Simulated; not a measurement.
Basis-set extrapolation for C2H4F2N2 (`FC1(F)NCN1`) (PBE0-D4/def2-TZVP geometry, frozen core). Multiplicity 1, RHF reference.

```csv
,def2-TZVPP,def2-QZVPP
HF,-385.977229,-385.994088
MP2 correlation,-1.228003,-1.326843
CCSD(T) correlation,-1.294820,not run
```

Energies in hartree. Use E(X) = E(∞) + A·exp(−7.88·√X) for Hartree–Fock and E(X) = E(∞) + B·X^(−2.97) for correlation, with X = 3 and 4, and add CCSD(T) minus MP2 of the smaller set to the MP2 limit.

Q: What is the CCSD(T) energy at the basis-set limit?

A: HF limit: -385.994088 + (-0.016859) × 0.13774 = -385.99641. MP2 limit: -1.326843 + (-0.098840) × 0.74074 = -1.40006. Higher-order term: -1.294820 − (-1.228003) = -0.06682. Total: -387.46329 hartree, 502.1 kJ/mol below CCSD(T)/def2-TZVPP.

Wall times of runs on this molecule (10 atoms): PBE0-D4/def2-TZVPP single point, 2.6 s; CCSD(T)/def2-TZVPP single point, 3.5 min. They ran on 4 threads of Arm Neoverse V1. The hosts were shared, and the program was a development build.
